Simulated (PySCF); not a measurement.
**Question.** What does the GFN2-xTB structure of `C1OC[CH]C1=O` [radical] look like in three dimensions? (Doublet state.)

**Answer.** 
```
atom  x, y, z in Å
O1     2.2189   -0.8699    0.0241
C2     1.0816   -0.4261    0.0117
C3    -0.1548   -1.1192    0.0596
C4    -1.2586   -0.1582    0.0191
O5    -0.7032    1.1349   -0.0546
C6     0.7080    1.0538   -0.0650
H7    -0.2791   -2.1827    0.1129
H8    -1.9198   -0.3195   -0.8497
H9    -1.9063   -0.2238    0.9104
H10    1.0999    1.5076   -0.9830
H11    1.1188    1.6058    0.7886
```

Any rigid rotation of these coordinates is as good. Atoms count from 1 in this order. C3 (carbon bonded to 2 C and H) is planar (angles 126.0°, 124.4° and 109.6°, sum 360.0°, 0.00 Å off the plane of its three neighbours). The 5-membered ring C2–C3–C4–O5–C6 has internal angles of 105.2° to 110.0°; it is planar, 0.00 Å rms from its mean plane, widest ring torsion 0°. C2 (carbon bonded to 2 C and O) is planar (angles 129.4°, 125.5° and 105.2°, sum 360.0°, 0.00 Å off the plane of its three neighbours). The 6 heavy atoms lie in one plane (0.000 Å rms).

Bonds between heavy atoms (Å): O1=C2 1.221, C2–C3 1.418, C3–C4 1.464, C4–O5 1.409, O5–C6 1.414, C2–C6 1.528.

Structure optimised with GFN2-xTB, isolated species. This method treats the open shell by occupation alone, without spin polarisation.

Point group: Cs (every atom within 0.08 Å of its image). Whether it is a minimum is left open (no frequencies).

All values are computed, not measured.

The run behind this (11 atoms in its input) took 28 s (wall time) on one thread (processor not recorded).
